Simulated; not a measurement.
# B3LYP/6-31G(d) (Cartesian functions) run of C4H5NS (2-methylthiazole)

Aim: the energy change on altering one bond length of C4H5NS (2-methylthiazole) at B3LYP/6-31G* (Cartesian functions), from 2 runs. 

The results are computed with an electronic-structure code.

65 further runs of the same task are left out: 65 set aside as unsound or not needed. Runs told in other sessions of the task aren't counted.

## (1) The system as given

C4H5NS has 11 atoms, charge 0, and is taken as a singlet. As SMILES, `Cc1nccs1`. The shape is that of a PBE0-D4/def2-TZVP optimisation.

Bond lengths: C1–C2 1.487 Å, C2–N3 1.298 Å, N3–C4 1.364 Å, C4–C5 1.358 Å, C2–S6 1.730 Å, C5–S6 1.707 Å, C1–H7 1.089 Å, C1–H8 1.092 Å, C1–H9 1.093 Å, C4–H10 1.082 Å, C5–H11 1.079 Å. Some angles: C1–C2–N3 124.2°, C1–C2–S6 122.1°, N3–C2–S6 113.7°, C2–N3–C4 111.3°, N3–C4–C5 115.9°, C4–C5–S6 109.3°, C2–S6–C5 89.9°, C2–C1–H7 108.5°, C2–C1–H8 111.5°, C2–C1–H9 111.4°.

## (2) The energy at B3LYP/6-31G(d) (Cartesian functions)

Input file in.yaml:

```yaml
crystal:
  periodic: [false, false, false]
  atoms:
    - {symbol: C, position_ang: [-0.662820, -0.761290, 1.669770]}
    - {symbol: C, position_ang: [-0.182070, -0.172140, 0.391880]}
    - {symbol: N, position_ang: [1.032700, -0.281240, -0.051200]}
    - {symbol: C, position_ang: [1.184750, 0.360790, -1.245280]}
    - {symbol: C, position_ang: [0.075600, 0.974170, -1.733310]}
    - {symbol: S, position_ang: [-1.221940, 0.738440, -0.648830]}
    - {symbol: H, position_ang: [0.162760, -1.299910, 2.133190]}
    - {symbol: H, position_ang: [-1.489240, -1.456320, 1.504480]}
    - {symbol: H, position_ang: [-1.010630, 0.011020, 2.359900]}
    - {symbol: H, position_ang: [2.150510, 0.351810, -1.733010]}
    - {symbol: H, position_ang: [-0.039610, 1.534670, -2.647590]}
basis:
  gaussian:
    orbitals: "6-31G*"
hamiltonian:
  xc: {name: B3LYP}
accuracy: high
output:
  orbitals: {seedname: orbitals}
```

The run is started by

```console
$ dft run in.yaml --threads 1 --pin off --max-ram 3480MiB --events-out events.jsonl --progress --plain --runs-dir runs
```

What it wrote:

```text
Warning: RAYON_NUM_THREADS=1 ignored (pool sized by the plan → 1); use --threads N
Functional definition: B3LYP
  name "B3LYP"
  parameter a0 = 0.2
  parameter ax = 0.72
  parameter ac = 0.81
  exchange = (1 - a0 - ax)*slater_x + ax*b88_x + a0*exact_x
  correlation = (1 - ac)*vwn_rpa_c + ac*lyp_c
2438 factors; integrals over basis functions are off by at most 3.2e-9 eV
mean field evaluation 1: about -16545.7301 eV, gradient 6.0e1 eV
mean field evaluation 2: about -16523.2192 eV, gradient 1.1e2 eV
mean field evaluation 4: about -16554.1949 eV, gradient 8.7e0 eV
mean field evaluation 8: about -16554.5367 eV, gradient 1.0e0 eV
mean field evaluation 16: about -16554.5396 eV, gradient 1.3e-4 eV
mean field -16554.53960800 eV, -608.3681095240 hartree, gradient 5.4e-8 eV, S^2 0.000000; 0 other end points of the search recorded, 0 dependent functions left out
reference -16554.53964432 eV, -608.3681108586 hartree; 26, 26 occupied and 78, 78 virtual orbitals, 2438 factors
Total energy: -16554.53964432 eV, -608.3681108586 hartree
```

Run time: 17 s. Hardware: 1 thread of Arm Neoverse V1, shared host; peak memory 0.4 GiB.

## (3) The distorted shape

Input file in.yaml:

```yaml
crystal:
  periodic: [false, false, false]
  atoms:
    - {symbol: C, position_ang: [-1.239708, -1.468255, 3.203205]}
    - {symbol: C, position_ang: [-0.182070, -0.172140, 0.391880]}
    - {symbol: N, position_ang: [1.032700, -0.281240, -0.051200]}
    - {symbol: C, position_ang: [1.184750, 0.360790, -1.245280]}
    - {symbol: C, position_ang: [0.075600, 0.974170, -1.733310]}
    - {symbol: S, position_ang: [-1.221940, 0.738440, -0.648830]}
    - {symbol: H, position_ang: [-0.414128, -2.006875, 3.666625]}
    - {symbol: H, position_ang: [-2.066128, -2.163285, 3.037915]}
    - {symbol: H, position_ang: [-1.587518, -0.695945, 3.893335]}
    - {symbol: H, position_ang: [2.150510, 0.351810, -1.733010]}
    - {symbol: H, position_ang: [-0.039610, 1.534670, -2.647590]}
basis:
  gaussian:
    orbitals: "6-31G*"
hamiltonian:
  xc: {name: B3LYP}
accuracy: high
output: {orbitals: {seedname: orbitals}}
```

The run is started by

```console
$ dft run in.yaml --threads 1 --pin off --max-ram 3480MiB --events-out events.jsonl --progress --plain --runs-dir runs
```

What it wrote, shortened:

```text
Warning: RAYON_NUM_THREADS=1 ignored (pool sized by the plan → 1); use --threads N
[... 7 set-up lines as earlier in the session ...]
2367 factors; integrals over basis functions are off by at most 9.0e-9 eV
mean field evaluation 1: about -16539.8189 eV, gradient 6.1e1 eV
mean field evaluation 2: about -16507.4789 eV, gradient 1.2e2 eV
mean field evaluation 4: about -16544.4483 eV, gradient 3.3e1 eV
mean field evaluation 8: about -16548.7507 eV, gradient 1.5e0 eV
mean field evaluation 16: about -16548.9388 eV, gradient 5.1e-3 eV
mean field -16548.93879480 eV, -608.1622834352 hartree, gradient 3.9e-8 eV, S^2 0.000000; 0 other end points of the search recorded, 0 dependent functions left out
reference -16548.93883589 eV, -608.1622849454 hartree; 26, 26 occupied and 78, 78 virtual orbitals, 2367 factors
Total energy: -16548.93883589 eV, -608.1622849454 hartree
```

Run time: 15 s. Hardware: 1 thread of Arm Neoverse V1, shared host; peak memory 0.39 GiB.

## (4) What came out

Level: B3LYP/6-31G* (Cartesian functions).

| quantity | value |
| --- | --- |
| first shape: total energy | -608.36811 Eh |
| first shape: HOMO energy | -6.52 eV |
| first shape: LUMO energy | -0.49 eV |
| first shape: HOMO–LUMO gap | 6.03 eV |
| distorted shape: total energy | -608.16228 Eh |
| distorted shape: HOMO energy | -6.15 eV |
| distorted shape: LUMO energy | -4.00 eV |
| distorted shape: HOMO–LUMO gap | 2.15 eV |
| energy change with the C1–C2 bond stretched from 1.487 to 3.271 Å | 5.601 eV |

In words: One bond (distorted shape) is far stretched, which a spin-restricted single reference describes badly; a broken-symmetry solution may lie lower. With the C1–C2 bond stretched from 1.487 to 3.271 Å the energy rises by 5.60 eV (540 kJ/mol). The first shape isn't relaxed at this level, so the change isn't measured from a minimum. A restricted reference can't describe the breaking bond well at this length.
